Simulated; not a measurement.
Reaction: C5H6 (SMILES C1(C#C)CC1) → C2H (SMILES C#[C], doublet) + C3H5 (SMILES [CH]1CC1, doublet) (the C-C bond breaks)
Each species at its own B3LYP-D3(BJ)/def2-TZVP minimum.

Total energies in hartree. Radicals and triplets start from unrestricted determinants; spin-orbit coupling is neglected. Cores are frozen in correlated methods. No relativity. The UHF reference of C2H ([C]#C, doublet) is spin-contaminated (<S^2> up to 0.36 over the pure value in the sets run).

| species | HF/cc-pVTZ | CCSD(T)/cc-pVTZ | HF/cc-pVQZ | CCSD(T)/cc-pVQZ | CCSD(T)/cc-pVDZ | CCSDT(Q)/cc-pVDZ |
|---|---|---|---|---|---|---|
| 1: C5H6 (SMILES C#CC1CC1) | -192.79939 | -193.67320 | -192.81153 | -193.72855 | -193.47669 | -193.47942 |
| 2: C2H (SMILES C#[C], doublet) | -76.17745 | -76.46716 | -76.18236 | -76.48720 | -76.39801 | -76.40053 |
| 3: C3H5 (SMILES C1C[CH]1, doublet) | -116.45667 | -116.98652 | -116.46408 | -117.02016 | -116.86558 | -116.86718 |

Task: Work out the bond dissociation energy (enthalpy at 298 K, B3LYP-D3(BJ) rigid-rotor harmonic-oscillator terms) in kcal/mol: take Hartree-Fock from cc-pVQZ, extrapolate the CCSD(T) correlation energy as X^-3 (X = 3, 4), and add CCSDT(Q) - CCSD(T) in cc-pVDZ. The further terms named in the bracket sum to -0.00753 hartree. 1 hartree = 627.51 kcal/mol.

Result: 
Species 1: correlation (64·(-0.91702) - 27·(-0.87381))/37 = -0.94855; step -0.00273; E1 = -192.81153 + (-0.94855) + (-0.00273) = -193.76281
Species 2: correlation (64·(-0.30484) - 27·(-0.28971))/37 = -0.31588; step -0.00252; E2 = -76.18236 + (-0.31588) + (-0.00252) = -76.50076
Species 3: correlation (64·(-0.55608) - 27·(-0.52985))/37 = -0.57522; step -0.00160; E3 = -116.46408 + (-0.57522) + (-0.00160) = -117.04090
-1·E1 +1·E2 +1·E3 -0.00753 = 0.21362 hartree = 134.0 kcal/mol.
